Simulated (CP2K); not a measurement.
# BPH6 (SMILES [BH3-][PH3+]) at PM6

What is the vertical electron affinity of BPH6 at PM6? 

The results are computed with CP2K 2026.2.

3 further runs of the same task are left out: 1 that didn't finish, 2 set aside as unsound or not needed.

### Step 1. Starting point

The species is BPH6 (8 atoms), meant as a singlet with charge 0. As SMILES, `[BH3-][PH3+]`. Geometry: relaxed at PBE0-D4/def2-TZVP.

Bond lengths: B1–P2 1.910 Å, B1–H3 1.209 Å, B1–H4 1.209 Å, B1–H5 1.209 Å, P2–H6 1.408 Å, P2–H7 1.409 Å, P2–H8 1.408 Å. Some angles: B1–P2–H6 118.0°, B1–P2–H7 118.1°, B1–P2–H8 118.0°, P2–B1–H3 103.8°, P2–B1–H4 103.8°, P2–B1–H5 103.8°, H6–P2–H7 99.7°, H6–P2–H8 99.7°, H7–P2–H8 99.7°, H3–B1–H4 114.5°.

### Step 2. A single-point energy at PM6

run.inp

```
&GLOBAL
  PROJECT_NAME run
  RUN_TYPE ENERGY
  PRINT_LEVEL MEDIUM
&END GLOBAL

&FORCE_EVAL
  METHOD Quickstep
  &DFT
    # Quickstep
    &QS
      METHOD PM6
      EPS_DEFAULT 1.0E-10
      &SE
        &COULOMB
          CUTOFF [angstrom] 50
          RC_RANGE [angstrom] 0
        &END COULOMB
        &EXCHANGE
          CUTOFF [angstrom] 50
          RC_RANGE [angstrom] 0
        &END EXCHANGE
      &END SE
    &END QS
    # isolated system
    &POISSON
      PERIODIC NONE
      POISSON_SOLVER ANALYTIC
    &END POISSON
    # self-consistent field
    &SCF
      SCF_GUESS ATOMIC
      EPS_SCF 1.0E-06
      MAX_SCF 80
      ADDED_MOS 8
      &DIAGONALIZATION
        ALGORITHM STANDARD
      &END DIAGONALIZATION
      &MIXING
        METHOD DIRECT_P_MIXING
        ALPHA 0.4
      &END MIXING
    &END SCF
    &PRINT
      &MOMENTS
        PERIODIC F
        REFERENCE COM
        MAX_MOMENT 1
      &END MOMENTS
      &MO ON
        ENERGIES T
        OCCUPATION_NUMBERS T
        NDIGITS 6
        &EACH
          QS_SCF 0
        &END EACH
        ADD_LAST NUMERIC
      &END MO
      &HIRSHFELD OFF
      &END HIRSHFELD
    &END PRINT
  &END DFT
  &SUBSYS
    &CELL
      ABC 13.5 12.6 13.3
      PERIODIC NONE
    &END CELL
    &COORD
      B     -0.556100     0.227200    -0.914000
      P      0.433900    -0.181600     0.667700
      H     -1.693400     0.343100    -0.520100
      H     -0.367800    -0.730200    -1.628000
      H     -0.055500     1.254200    -1.309900
      H      0.418800     0.755700     1.718800
      H      1.823100    -0.380300     0.547100
      H      0.089200    -1.345200     1.382600
    &END COORD
    &TOPOLOGY
      &CENTER_COORDINATES
      &END CENTER_COORDINATES
    &END TOPOLOGY
  &END SUBSYS
&END FORCE_EVAL
```

On the command line:

```
$ OMP_NUM_THREADS=1 cp2k.psmp run.inp > run.out
```

Output:

```text
CP2K| version string:                                       CP2K version 2026.2
[...]
 GLOBAL| Method name                                                        CP2K
[...]
 GLOBAL| Run type                                                         ENERGY
[...]
                             - Atoms:                                          8
[...]
                             - Spherical basis functions:                     19
[...]
 Number of electrons:                                                         14
[...]
     1 P_Mix/Diag. 0.40E+00    0.0     0.85888468        -6.4223885684 -6.42E+00
[...]
    15 DIIS/Diag.  0.12E-06    0.0     0.00000047       -10.2323857118 -1.69E-11
  *** SCF run converged in    15 steps ***
  Core-core repulsion energy [eV]:                            493.07753760286448
  Core Hamiltonian energy [eV]:                              -412.16486157845605
  Two-electron integral energy [eV]:                         -718.70010279554560
  Electronic energy [eV]:                                    -771.51491297622886
  Total energy [eV]:                                         -278.43737537336438
  Atomic reference energy [eV]:                               279.40403685722515
  Heat of formation [kcal/mol]:                                22.29174515199734
[...]
 SE_DIPOLE| Moment [Debye]         -3.22727759       1.33244793      -5.15650963
 SE_DIPOLE| Derivative [a.u.]       0.00000000       0.00000000       0.00000000
 ENERGY| Total FORCE_EVAL ( QS ) energy [hartree]            -10.232385711845295
[...]
```

Wall time 0.26 s (1 thread of Arm Neoverse V1, shared host).

### Step 3. The doublet anion

run.inp

```
&GLOBAL
  PROJECT run
  RUN_TYPE ENERGY
  PRINT_LEVEL MEDIUM
&END
&FORCE_EVAL
  METHOD Quickstep
  &DFT
    CHARGE -1
    MULTIPLICITY 2
    UKS T
    &QS
      METHOD PM6
      EPS_DEFAULT 1.0E-10
      &SE
        &COULOMB
          CUTOFF [angstrom] 50
          RC_RANGE [angstrom] 0
        &END
        &EXCHANGE
          CUTOFF [angstrom] 50
          RC_RANGE [angstrom] 0
        &END
      &END
    &END
    &POISSON
      PERIODIC NONE
      POISSON_SOLVER ANALYTIC
    &END
    &SCF
      SCF_GUESS ATOMIC
      EPS_SCF 1.0E-06
      MAX_SCF 80
      ADDED_MOS 8
      &DIAGONALIZATION
        ALGORITHM STANDARD
      &END
      &MIXING
        METHOD DIRECT_P_MIXING
        ALPHA 0.4
      &END
    &END
    &PRINT
      &MOMENTS
        PERIODIC F
        REFERENCE COM
        MAX_MOMENT 1
      &END
      &MO ON
        ENERGIES T
        OCCUPATION_NUMBERS T
        NDIGITS 6
        &EACH
          QS_SCF 0
        &END
        ADD_LAST NUMERIC
      &END
      &HIRSHFELD OFF
      &END
    &END
  &END
  &SUBSYS
    &CELL
      ABC 13.5 12.6 13.3
      PERIODIC NONE
    &END
    &COORD
      B     -0.556100     0.227200    -0.914000
      P      0.433900    -0.181600     0.667700
      H     -1.693400     0.343100    -0.520100
      H     -0.367800    -0.730200    -1.628000
      H     -0.055500     1.254200    -1.309900
      H      0.418800     0.755700     1.718800
      H      1.823100    -0.380300     0.547100
      H      0.089200    -1.345200     1.382600
    &END
    &TOPOLOGY
      &CENTER_COORDINATES
      &END
    &END
  &END
&END
```

On the command line:

```
$ OMP_NUM_THREADS=1 cp2k.psmp -i run.inp > run.out 2>&1
```

Output:

```text
CP2K| version string:                                       CP2K version 2026.2
[...]
 GLOBAL| Method name                                                        CP2K
[...]
 GLOBAL| Run type                                                         ENERGY
[...]
                             - Atoms:                                          8
[...]
                             - Spherical basis functions:                     19
[...]
 Number of electrons:                                                          8
[...]
     1 P_Mix/Diag. 0.40E+00    0.0     0.57234114        -5.1480264557 -5.15E+00
[...]
    22 DIIS/Diag.  0.29E-06    0.0     0.00000072       -10.1695619527 -4.73E-11
  *** SCF run converged in    22 steps ***
  Core-core repulsion energy [eV]:                            493.07753760286448
  Core Hamiltonian energy [eV]:                              -430.53029036478074
  Two-electron integral energy [eV]:                         -678.55020236980147
  Electronic energy [eV]:                                    -769.80539154968153
  Total energy [eV]:                                         -276.72785394681699
  Atomic reference energy [eV]:                               279.40403685722515
  Heat of formation [kcal/mol]:                                61.71424890198659
[...]
 SE_DIPOLE| Moment [Debye]         -4.34896505       1.79490898      -6.95138919
 SE_DIPOLE| Derivative [a.u.]       0.00000000       0.00000000       0.00000000
 ENERGY| Total FORCE_EVAL ( QS ) energy [hartree]            -10.169561952658366
[...]
```

Wall time 0.32 s (1 thread of Arm Neoverse V1, shared host).

### Step 4. Results

At PM6:

| quantity | value |
| --- | --- |
| singlet BPH6: total energy | -10.23239 Eh |
| singlet BPH6: dipole moment | 6.23 D |
| singlet BPH6: HOMO energy | -10.91 eV |
| singlet BPH6: LUMO energy | 1.89 eV |
| singlet BPH6: HOMO–LUMO gap | 12.80 eV |
| singlet BPH6: heat of formation | 22.3 kcal/mol |
| doublet anion: total energy | -10.16956 Eh |
| doublet anion: HOMO energy (highest over α and β) | 1.53 eV |
| doublet anion: LUMO energy (lowest over α and β) | 9.07 eV |
| doublet anion: heat of formation | 61.7 kcal/mol |
| vertical electron affinity (to the doublet anion) | -1.710 eV |

What this shows: The anion lies 1.71 eV (39 kcal/mol) above the neutral: the electron isn't bound at this level. The HOMO (doublet anion) lies at positive energy, 1.53 eV: the electron is unbound at this level or held by a compact basis; values depend on the basis.
